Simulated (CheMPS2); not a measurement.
# DMRG/6-31G run of H3O+ (SMILES [OH3+]), part 2 of 2

CheMPS2 1.8.12. Earlier steps stand in the parts before.

### Step 3. The distorted shape: a single-point energy at DMRG/6-31G

Input file integrals.py:

```python
import numpy as np
from pyscf import ao2mo, cc, dft, gto, lo, mcscf, mp, scf
from pyscf.tools import fcidump

mol = gto.M(atom="""
O
H 1 0.978205
H 1 1.1249 2 113.02582
H 1 0.978188 2 113.01489 3 -129.94024
""", basis="6-31g", charge=1, spin=0, verbose=3)
print("basis functions = %d" % (mol.nao))
mf = scf.RHF(mol)
mf.conv_tol = 1e-10
mf.max_cycle = 200
mf.kernel()
if not mf.converged:
    mf = mf.newton().run(mf.mo_coeff, mf.mo_occ)
print("E(HF) = %.10f" % (mf.e_tot))
# MP2, CCSD and CCSD(T) with the same frozen core
ref = mf
pt = mp.MP2(ref, frozen=1).run()
mycc = cc.CCSD(ref, frozen=1)
mycc.max_cycle = 150
mycc.kernel()
print("E(MP2) = %.10f" % (pt.e_tot))
if mycc.converged:
    print("E(CCSD) = %.10f" % (mycc.e_tot))
    print(f"E(CCSD(T)) = {mycc.e_tot + mycc.ccsd_t():.10f}")
    print(f"T1 = {mycc.get_t1_diagnostic():.4f}")
# a few density functionals on the same geometry and basis
ks = dft.RKS(mol, xc="lda,vwn5").set(conv_tol=1e-9, verbose=3).run()
if ks.converged:
    print("E(SVWN5) = %.8f" % (ks.e_tot))
ks = dft.RKS(mol, xc="m06l").set(conv_tol=1e-9, verbose=3).run()
if ks.converged:
    print(f"E(M06-L) = {ks.e_tot:.8f}")
ks = dft.RKS(mol, xc="wb97x").set(conv_tol=1e-9, verbose=3).run()
if ks.converged:
    print("E(wB97X) = %.8f" % (ks.e_tot))
ks = dft.RKS(mol, xc="revpbe").set(conv_tol=1e-9, verbose=3).run()
if ks.converged:
    print(f"E(revPBE) = {ks.e_tot:.8f}")
# split localisation
mo = mf.mo_coeff.copy()
for a, b in ((1, 5), (5, 15)):
    if b - a > 1:
        mo[:, a:b] = lo.PM(mol, mo[:, a:b]).kernel()
mf.mo_coeff = mo
# FCIDUMP for the DMRG program
cas = mcscf.CASCI(mf, 14, 8)
h1, ecore = cas.get_h1eff()
fcidump.from_integrals("FCIDUMP", h1, cas.get_h2eff(), 14, 8, nuc=ecore, ms=0)
# FCI check
ci = mcscf.CASCI(mf, 14, (4, 4))
ci.fix_spin_(ss=0)
ci.fcisolver.conv_tol = 1e-10
ci.fcisolver.max_cycle = 200
ci.kernel()
print("exact diagonalisation = %.10f" % (ci.e_tot))
```

Input file dmrg.input:

```
FCIDUMP = FCIDUMP
GROUP = 0
MULTIPLICITY = 1
NELECTRONS = 8
IRREP = 0
EXCITATION = 0
SWEEP_STATES = 50, 100, 100
SWEEP_ENERGY_CONV = 1e-04, 1e-04, 1e-06
SWEEP_MAX_SWEEPS = 4, 2, 6
SWEEP_NOISE_PREFAC = 0.05, 0.005, 0.0
SWEEP_DVDSON_RTOL = 3e-05, 3e-05, 3e-06
NOCC = 0
NACT = 14
NVIR = 0
MOLCAS_FIEDLER = FALSE
PRINT_CORR = FALSE
TMP_FOLDER = .
```

Started as:

```sh
python integrals.py && chemps2 --file=dmrg.input
```

Log:

```text
$ python integrals.py
basis functions = 15
converged SCF energy = -76.2524757784503
E(HF) = -76.2524757785
E(RMP2) = -76.386747638227  E_corr = -0.134271859776651
E(SCS-RMP2) = -76.3871728368049  E_corr = -0.134697058354554
E(CCSD) = -76.39457821400734  E_corr = -0.1421024355569959
E(MP2) = -76.3867476382
E(CCSD) = -76.3945782140
CCSD(T) correction = -0.0012036448859071
E(CCSD(T)) = -76.3957818589
T1 = 0.0088
converged SCF energy = -76.0958679188013
E(SVWN5) = -76.09586792
converged SCF energy = -76.6522463615382
E(M06-L) = -76.65224636
converged SCF energy = -76.6396598654374
E(wB97X) = -76.63965987
converged SCF energy = -76.6387742614314
E(revPBE) = -76.63877426
CASCI E = -76.3963516985949  E(CI) = -27.5368097588917  S^2 = 0.0000000
exact diagonalisation = -76.3963516986

$ chemps2 --file=dmrg.input

Running chemps2 version 1.8.12 () with the following options:

   FCIDUMP            = FCIDUMP
   GROUP              = c1
   MULTIPLICITY       = 1
   NELECTRONS         = 8
   IRREP              = A
   EXCITATION         = 0
   SWEEP_STATES       = [ 50 ; 100 ; 100 ]
   SWEEP_ENERGY_CONV  = [ 0.0001 ; 0.0001 ; 1e-06 ]
   SWEEP_MAX_SWEEPS   = [ 4 ; 2 ; 6 ]
   SWEEP_NOISE_PREFAC = [ 0.05 ; 0.005 ; 0 ]
   SWEEP_DVDSON_RTOL  = [ 3e-05 ; 3e-05 ; 3e-06 ]
   NOCC               = [ 0 ]
   NACT               = [ 14 ]
   NVIR               = [ 0 ]
   MOLCAS_2RDM        =
   MOLCAS_3RDM        =
   MOLCAS_F4RDM       =
   MOLCAS_FOCK        =
   MOLCAS_FIEDLER     = FALSE
   MOLCAS_MPS         = FALSE
   MOLCAS_STATE_AVG   = FALSE
   PRINT_CORR         = FALSE
   TMP_FOLDER         = .

CheMPS2::Hamiltonian : Reading FCIDUMP file FCIDUMP
CheMPS2::Hamiltonian : Finished reading FCIDUMP file FCIDUMP

   CheMPS2: a spin-adapted implementation of DMRG for ab initio quantum chemistry

   Stats: nIt(DAVIDSON) = 13
Energy at sites (12, 13) is -64.079822281098
   Stats: nIt(DAVIDSON) = 22
Energy at sites (11, 12) is -65.5926217557088
   Stats: nIt(DAVIDSON) = 31
Energy at sites (10, 11) is -67.3150730415016
   Stats: nIt(DAVIDSON) = 20
Energy at sites (9, 10) is -68.0395420132505
   Stats: nIt(DAVIDSON) = 26
Energy at sites (8, 9) is -69.0508883194048
   Stats: nIt(DAVIDSON) = 39
Energy at sites (7, 8) is -70.2564970994776
   Stats: nIt(DAVIDSON) = 36
Energy at sites (6, 7) is -73.0940411965585
   Stats: nIt(DAVIDSON) = 19
Energy at sites (5, 6) is -74.0543927889747
   Stats: nIt(DAVIDSON) = 26
Energy at sites (4, 5) is -75.5075496649138
   Stats: nIt(DAVIDSON) = 22
Energy at sites (3, 4) is -76.3267880940449
   Stats: nIt(DAVIDSON) = 7
Energy at sites (2, 3) is -76.3190305331422
   Stats: nIt(DAVIDSON) = 1
Energy at sites (1, 2) is -76.3190305331421
******************************************************************
***  Information on left sweep 0 of instruction 0:
***     Elapsed wall time        = 4.746928 seconds
***     Minimum energy           = -76.3267880940449
***     Maximum discarded weight = 0
******************************************************************
   Stats: nIt(DAVIDSON) = 1
Energy at sites (0, 1) is -76.3190305331421
   Stats: nIt(DAVIDSON) = 1
Energy at sites (1, 2) is -76.3190305331422
   Stats: nIt(DAVIDSON) = 1
Energy at sites (2, 3) is -76.3190305331422
   Stats: nIt(DAVIDSON) = 9
Energy at sites (3, 4) is -76.3267880940392
   Stats: nIt(DAVIDSON) = 5
Energy at sites (4, 5) is -76.3267521558556
   Stats: nIt(DAVIDSON) = 6
Energy at sites (5, 6) is -76.3303221437839
   Stats: nIt(DAVIDSON) = 6
Energy at sites (6, 7) is -76.339096881053
   Stats: nIt(DAVIDSON) = 5
Energy at sites (7, 8) is -76.3422985848908
   Stats: nIt(DAVIDSON) = 5
Energy at sites (8, 9) is -76.3455321805942
   Stats: nIt(DAVIDSON) = 5
Energy at sites (9, 10) is -76.3507499853998
   Stats: nIt(DAVIDSON) = 2
Energy at sites (10, 11) is -76.3507498203207
   Stats: nIt(DAVIDSON) = 1
Energy at sites (11, 12) is -76.3507498203207
******************************************************************
***  Information on right sweep 0 of instruction 0:
***     Elapsed wall time        = 0.575776 seconds
***     Minimum energy           = -76.3507499853998
***     Maximum discarded weight = 1.22621577282072e-05
***     Energy difference with respect to previous leftright sweep = 76.3507498203207
******************************************************************
[... 12 site updates ...]
******************************************************************
***  Information on left sweep 1 of instruction 0:
***     Elapsed wall time        = 0.604365 seconds
***     Minimum energy           = -76.3879913364147
***     Maximum discarded weight = 8.83171100225478e-05
******************************************************************
[... 12 site updates ...]
******************************************************************
***  Information on right sweep 1 of instruction 0:
***     Elapsed wall time        = 0.41366 seconds
***     Minimum energy           = -76.3937155475937
***     Maximum discarded weight = 8.43305006274814e-05
***     Energy difference with respect to previous leftright sweep = 0.0429656894351211
******************************************************************
[... 12 site updates ...]
******************************************************************
***  Information on left sweep 2 of instruction 0:
***     Elapsed wall time        = 0.367165 seconds
***     Minimum energy           = -76.3943471328591
***     Maximum discarded weight = 8.23608220747828e-05
******************************************************************
[... 12 site updates ...]
******************************************************************
***  Information on right sweep 2 of instruction 0:
***     Elapsed wall time        = 0.341889 seconds
***     Minimum energy           = -76.3942940255208
***     Maximum discarded weight = 7.06644977528291e-05
***     Energy difference with respect to previous leftright sweep = 0.000223831479516434
******************************************************************
[... 12 site updates ...]
******************************************************************
***  Information on left sweep 3 of instruction 0:
***     Elapsed wall time        = 0.332894 seconds
***     Minimum energy           = -76.3943162562812
***     Maximum discarded weight = 6.84730810785337e-05
******************************************************************
[... 12 site updates ...]
******************************************************************
***  Information on right sweep 3 of instruction 0:
***     Elapsed wall time        = 0.344312 seconds
***     Minimum energy           = -76.394319964404
***     Maximum discarded weight = 6.78835949736498e-05
***     Energy difference with respect to previous leftright sweep = 1.30202809600632e-05
******************************************************************
***  Information on completed instruction 0:
***     The reduced virtual dimension DSU(2)               = 50
***     The total number of reduced MPS variables          = 8834
***     Minimum energy encountered during all instructions = -76.3943471328591
***     Minimum energy encountered during the last sweep   = -76.394319964404
***     Maximum discarded weight during the last sweep     = 6.78835949736498e-05
******************************************************************
[... 12 site updates ...]
******************************************************************
***  Information on left sweep 0 of instruction 1:
***     Elapsed wall time        = 0.527363 seconds
***     Minimum energy           = -76.3952613307363
***     Maximum discarded weight = 2.6151978029334e-07
******************************************************************
[... 12 site updates ...]
******************************************************************
***  Information on right sweep 0 of instruction 1:
***     Elapsed wall time        = 0.857329 seconds
***     Minimum energy           = -76.3958465954036
***     Maximum discarded weight = 1.85931227047366e-05
***     Energy difference with respect to previous leftright sweep = 0.00189423388722787
******************************************************************
[... 12 site updates ...]
******************************************************************
***  Information on left sweep 1 of instruction 1:
***     Elapsed wall time        = 0.757199 seconds
***     Minimum energy           = -76.3960248832092
***     Maximum discarded weight = 2.17619189745682e-05
******************************************************************
[... 12 site updates ...]
******************************************************************
***  Information on right sweep 1 of instruction 1:
***     Elapsed wall time        = 0.823583 seconds
***     Minimum energy           = -76.3960287129654
***     Maximum discarded weight = 2.16734387738567e-05
***     Energy difference with respect to previous leftright sweep = 8.03085695082473e-05
******************************************************************
***  Information on completed instruction 1:
***     The reduced virtual dimension DSU(2)               = 100
***     The total number of reduced MPS variables          = 29267
***     Minimum energy encountered during all instructions = -76.3960287129654
***     Minimum energy encountered during the last sweep   = -76.3960287129654
***     Maximum discarded weight during the last sweep     = 2.16734387738567e-05
******************************************************************
[... 12 site updates ...]
******************************************************************
***  Information on left sweep 0 of instruction 2:
***     Elapsed wall time        = 1.060372 seconds
***     Minimum energy           = -76.396059618942
***     Maximum discarded weight = 2.17069361292396e-05
******************************************************************
[... 12 site updates ...]
******************************************************************
***  Information on right sweep 0 of instruction 2:
***     Elapsed wall time        = 1.036998 seconds
***     Minimum energy           = -76.3960596157452
***     Maximum discarded weight = 2.17046043959041e-05
***     Energy difference with respect to previous leftright sweep = 2.16194391384761e-05
******************************************************************
[... 12 site updates ...]
******************************************************************
***  Information on left sweep 1 of instruction 2:
***     Elapsed wall time        = 0.97446 seconds
***     Minimum energy           = -76.3960732602777
***     Maximum discarded weight = 2.2134237253196e-05
******************************************************************
[... 12 site updates ...]
******************************************************************
***  Information on right sweep 1 of instruction 2:
***     Elapsed wall time        = 1.025623 seconds
***     Minimum energy           = -76.396073254351
***     Maximum discarded weight = 2.21321841947529e-05
***     Energy difference with respect to previous leftright sweep = 4.4059887613912e-06
******************************************************************
[... 12 site updates ...]
******************************************************************
***  Information on left sweep 2 of instruction 2:
***     Elapsed wall time        = 1.019355 seconds
***     Minimum energy           = -76.3960805761721
***     Maximum discarded weight = 2.20216568054916e-05
******************************************************************
[... 12 site updates ...]
******************************************************************
***  Information on right sweep 2 of instruction 2:
***     Elapsed wall time        = 1.051547 seconds
***     Minimum energy           = -76.3960805557254
***     Maximum discarded weight = 2.20156285274906e-05
***     Energy difference with respect to previous leftright sweep = 7.91160849189509e-06
******************************************************************
[... 12 site updates ...]
******************************************************************
***  Information on left sweep 3 of instruction 2:
***     Elapsed wall time        = 1.015659 seconds
***     Minimum energy           = -76.3960854786877
***     Maximum discarded weight = 2.34648889890663e-05
******************************************************************
[... 12 site updates ...]
******************************************************************
***  Information on right sweep 3 of instruction 2:
***     Elapsed wall time        = 0.971974 seconds
***     Minimum energy           = -76.3960852831536
***     Maximum discarded weight = 2.33974012994351e-05
***     Energy difference with respect to previous leftright sweep = 2.02325560394456e-06
******************************************************************
[... 12 site updates ...]
******************************************************************
***  Information on left sweep 4 of instruction 2:
***     Elapsed wall time        = 1.000983 seconds
***     Minimum energy           = -76.3960910423419
***     Maximum discarded weight = 2.34061599932898e-05
******************************************************************
[... 12 site updates ...]
******************************************************************
***  Information on right sweep 4 of instruction 2:
***     Elapsed wall time        = 0.985078 seconds
***     Minimum energy           = -76.3960910318774
***     Maximum discarded weight = 2.34042068011661e-05
***     Energy difference with respect to previous leftright sweep = 1.04331786587863e-06
******************************************************************
[... 12 site updates ...]
******************************************************************
***  Information on left sweep 5 of instruction 2:
***     Elapsed wall time        = 1.027471 seconds
***     Minimum energy           = -76.3960916581709
***     Maximum discarded weight = 2.34217910662986e-05
******************************************************************
[... 12 site updates ...]
******************************************************************
***  Information on right sweep 5 of instruction 2:
***     Elapsed wall time        = 1.007991 seconds
***     Minimum energy           = -76.3960916581946
***     Maximum discarded weight = 2.34220024550173e-05
***     Energy difference with respect to previous leftright sweep = 3.2074092359835e-07
******************************************************************
***  Information on completed instruction 2:
***     The reduced virtual dimension DSU(2)               = 100
***     The total number of reduced MPS variables          = 29226
***     Minimum energy encountered during all instructions = -76.3960916581946
***     Minimum energy encountered during the last sweep   = -76.3960916581946
***     Maximum discarded weight during the last sweep     = 2.34220024550173e-05
******************************************************************
```

It took 39 s on 1 thread of INTEL XEON PLATINUM 8581C at 2.10GHz (Emerald Rapids), shared host; peak memory 0.34 GiB.

### Step 4. What came out

This closing draws on all 2 parts.

At DMRG/6-31G, 1 core orbital frozen:

| quantity | value |
| --- | --- |
| run 1, DMRG/6-31G: total energy | -76.40703 Eh |
| run 1, DMRG/6-31G: T1 diagnostic of the CCSD step | 0.007 |
| distorted shape: total energy | -76.39609 Eh |
| distorted shape: T1 diagnostic of the CCSD step | 0.009 |
| energy change with the O1–H3 bond stretched from 0.978 to 1.125 Å | 0.298 eV |

**Reading.** With the O1–H3 bond stretched from 0.978 to 1.125 Å the energy rises by 0.30 eV (28.7 kJ/mol). The first shape isn't relaxed at this level, so the change isn't measured from a minimum.
